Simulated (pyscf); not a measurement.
PySCF, gas phase, ωB97X-D3(BJ)/def2-SVP geometries.

Estimate by transition-state theory the rate constant of `[F][SiH3]` + `[OH][C]([F])([F])[O][SiH3]` -> `[F][C]([F])([O][SiH3])[O][SiH3]` + `[FH]` (singlet surface; F–Si, H–O broken, O–Si, F–H formed) at 600 K, with ωB97M-D3(BJ)/def2-TZVP energies (ideal gas, 1 atm, RRHO with modes under 100 cm⁻¹ raised to 100, one conformer, R ln 2 for chiral ones without a mode under 150 cm⁻¹; no tunnelling).

The electronic barrier is 32.6 kcal/mol and the thermal terms add +22.3, so ΔG‡ = 54.9 kcal/mol. With k_BT/h = 1.25e+13 s⁻¹ and RT = 1.192 kcal/mol, and a volume of 8.18e-20 cm³ per molecule at 1 atm, k = 1.0e-26 cm³ molecule⁻¹ s⁻¹. Wigner's tunnelling factor for 712i cm⁻¹ would be 1.12. A shift of 1 kcal/mol in the barrier changes k by a factor 2.3. On the reactant side the descent ends in a complex (not fully relaxed), 4.7 kcal/mol under the separated species and 37.1 kcal/mol under the saddle at ωB97X-D3(BJ)/def2-TZVP. On the product side the descent ends in a complex, 5.2 kcal/mol under the separated species and 27.0 kcal/mol under the saddle at ωB97X-D3(BJ)/def2-TZVP. F–C(F)(O–SiH₃)–O–SiH₃ lies 35.2 kcal/mol over its isomer F–CH(F)–O–SiH₂–O–SiH₃ (electronic energy, ωB97M-D3(BJ)). This is the saddle that the search found; another between the same sides may lie lower.
